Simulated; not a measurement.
Born–Oppenheimer molecular dynamics of C2H7B (10 atoms, charge 0, multiplicity 1). It starts from a relaxed structure.

The calculation used an electronic-structure code, RHF/STO-3G.

```yaml
ensemble: NVT, Nosé–Hoover chain
time_step: 1 fs
steps_asked: 250
set_temperature: 400 K
thermostat: time constant 50 fs, chain length 5
seed: 716546
```

First frame:

```xyz
10
Properties=species:S:1:pos:R:3
C -0.948 0.833 -0.589
B 0.104 -0.332 -0.456
C 0.907 -0.650 0.861
H -1.915 0.424 -0.870
H -0.656 1.504 -1.392
H -1.076 1.417 0.314
H 0.301 -0.999 -1.390
H 0.730 -1.678 1.163
H 0.663 -0.003 1.694
H 1.974 -0.569 0.668
```

Question: What does the run give?

Answer: The run went to its last step.

* steps done: 250
* time covered: 250 fs
* mean temperature over the second half: 409 K
* spread of the potential energy over the second half: 7.8 meV per atom
* mean potential energy of the second half above the start: 33.3 meV per atom

The conserved energy stayed within 1.6 meV per atom of its start (net change 0.26 meV per atom), so the integration is sound. A run of 0.25 ps of so small a system gives no equilibrium averages. Limits of this set-up: minimal basis.

Question: What happens to the structure?

Answer: The same pairs are bonded in the first frame and the last. Pairs count as bonded within 1.25 times the sum of covalent radii (0.12 Å more for H–H). The details hang on the random start.

Question: How do temperature and energy run in time?

Answer: 
```
time (fs)  T (K)  potential energy less start (eV)  conserved less start (meV/atom)
      0.0    400                             0.000                             0.00
     20.0    194                             0.236                             0.72
     40.0    301                             0.178                             0.63
     60.0    225                             0.356                             1.04
     80.0    435                             0.224                             0.74
    100.0    447                             0.256                             0.75
    120.0    461                             0.264                             1.11
    140.0    315                             0.419                             0.85
    160.0    354                             0.394                             1.52
    180.0    414                             0.324                             0.58
    200.0    477                             0.263                             0.58
    220.0    395                             0.354                             0.74
    240.0    374                             0.381                             1.12
```

Time of the run: 100 s on 1 thread of Intel(R) Xeon(R) Processor @ 2.70GHz, on a shared host, peak memory 0.077 GiB.
